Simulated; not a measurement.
in.yaml

```yaml
crystal:
  periodic: [false, false, false]
  atoms:
    - {symbol: C, position_ang: [-0.128658, 1.202292, 0.703925]}
    - {symbol: P, position_ang: [0.017018, -0.364809, 1.527579]}
    - {symbol: Ga, position_ang: [0.007389, -0.075306, -0.810008]}
    - {symbol: H, position_ang: [0.499012, 2.093070, 0.701104]}
basis:
  gaussian: {orbitals: STO-3G}
total_charge: 1
magnetization: {spin_polarized: false, initial_magnetization: 4}
hamiltonian: {xc: {name: B3LYP}}
correlation: {method: ccsdt_q, electrons: valence}
```

```sh
$ dft run in.yaml --threads 1 --pin off --events-out ev --progress --plain --max-ram 2393MiB
```

Log:

```
508 factors; integrals over basis functions are off by at most 3.7e-8 eV
mean field evaluation 1: about -60824.7605 eV, gradient 3.0e2 eV
mean field evaluation 2: about -60824.7627 eV, gradient 3.0e2 eV
mean field evaluation 4: about -60530.4805 eV, gradient 1.9e2 eV
mean field evaluation 8: about -61777.2580 eV, gradient 5.9e1 eV
mean field evaluation 16: about -61974.6967 eV, gradient 4.3e0 eV
mean field evaluation 32: about -61975.0453 eV, gradient 5.3e-3 eV
mean field evaluation 64: about -61975.0623 eV, gradient 2.8e-7 eV
mean field evaluation 96: about -61975.0444 eV, gradient 2.0e-1 eV
mean field evaluation 128: about -61610.4735 eV, gradient 1.7e2 eV
mean field evaluation 160: about -61974.8896 eV, gradient 3.1e0 eV
...
mean field -61975.06228389 eV, -2277.5415307269 hartree, gradient 6.6e-7 eV, S^2 6.000000; 14 other end points of the search recorded, 0 dependent functions left out
...
unrestricted determinant -61922.01354505 eV, -2275.5920255323 hartree, S^2 6.6729
15 core orbitals not correlated: weight in the atoms' cores, before any rotation towards them, 0.999 or more for the frozen orbitals, at most 0.000 for the correlated occupied ones
reference -61918.32909966 eV, -2275.4566246617 hartree; 13, 9 occupied and 5, 9 virtual orbitals, 508 factors
second order -4.97526050 eV of doubles, -0.74075224 eV of singles
...
cycle 290  -7.23436379 eV  change   -5.4e-6 eV  update   1.0e-5
cycle 291  -7.23436935 eV  change   -5.6e-6 eV  update   1.2e-5
cycle 292  -7.23437371 eV  change   -4.4e-6 eV  update   1.1e-5
cycle 293  -7.23437861 eV  change   -4.9e-6 eV  update   9.3e-6
cycle 294  -7.23438008 eV  change   -1.5e-6 eV  update   8.6e-6
cycle 295  -7.23438127 eV  change   -1.2e-6 eV  update   8.7e-6
cycle 296  -7.23438056 eV  change    7.1e-7 eV  update   8.5e-6
cycle 297  -7.23437949 eV  change    1.1e-6 eV  update   8.4e-6
cycle 298  -7.23437822 eV  change    1.3e-6 eV  update   7.9e-6
cycle 299  -7.23437592 eV  change    2.3e-6 eV  update   7.9e-6
Error: not converged in 300 cycles: update norm 7.778e-6, energy change 1.974e-6 eV, smallest ratio of the change in the update to the step in singles and doubles: 3.4e-3
```

The run gave no result to rely on (not converged).

Ran on 1 thread of Intel Xeon Platinum 8259CL, shared host: 75 s wall, 0.28 GiB peak host memory.
